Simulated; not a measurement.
Input for the program: R-SVWN5/def2-TZVPPD on CHN (SMILES C#N) with ghost functions. Files ending in .json are basis or fitting sets from the Basis Set Exchange.

Input:
```yaml
crystal:
  periodic: [false, false, false]
  atoms:
    - {symbol: C, position_ang: [0.01579818, 0.11157820, 4.61020000]}
    - {symbol: N, position_ang: [1.02448437, -0.42843449, 4.68159111]}
    - {symbol: H, position_ang: [-0.92177482, 0.61162642, 4.52077148]}
basis:
  gaussian:
    orbitals: def2-TZVPPD.json
    ghost_atoms:
      - {symbol: C, position_ang: [0.54166539, -0.45954345, 1.10028371]}
      - {symbol: Cl, position_ang: [-1.00396213, 0.40608183, 1.41868456]}
      - {symbol: H, position_ang: [0.30404854, -1.39275859, 0.59959812]}
      - {symbol: H, position_ang: [1.15361952, 0.17352821, 0.46564768]}
      - {symbol: H, position_ang: [1.02877986, -0.64237881, 2.05279912]}
hamiltonian:
  xc: {name: SVWN5}
scf: {lower_state_search: off}
```

It printed:

```
WARN dft: RAYON_NUM_THREADS=1 ignored (pool sized by the plan → 1); use --threads N
Functional definition: SVWN5
these checks for a lower state are left out or cut short: stability, starts, cluster_reference, orbital_swaps, neighbouring_geometries, increment
integrals: 0.13 GiB planned
1047 factors; their error is unknown
mean field: 0.97 GiB planned
mean field evaluation 1: about -2516.4708 eV, gradient 4.8e1 eV
mean field evaluation 2: about -2501.2356 eV, gradient 9.0e1 eV
mean field evaluation 4: about -2521.1914 eV, gradient 3.9e0 eV
mean field evaluation 8: about -2521.2243 eV, gradient 5.1e-2 eV
mean field -2521.22429322 eV, -92.6532838288 hartree, gradient 2.9e-6 eV, S^2 0.000000; 0 other end points of the search recorded, 0 dependent functions left out
reference -2521.22432554 eV, -92.6532850165 hartree; 7, 7 occupied and 223, 223 virtual orbitals, 1047 factors
Total energy: -2521.22432554 eV, -92.6532850165 hartree
Checks for a lower state left out: stability, starts, cluster_reference, orbital_swaps, neighbouring_geometries, increment
```

The run converged.

Cost: around 2.2 core-seconds (rough).
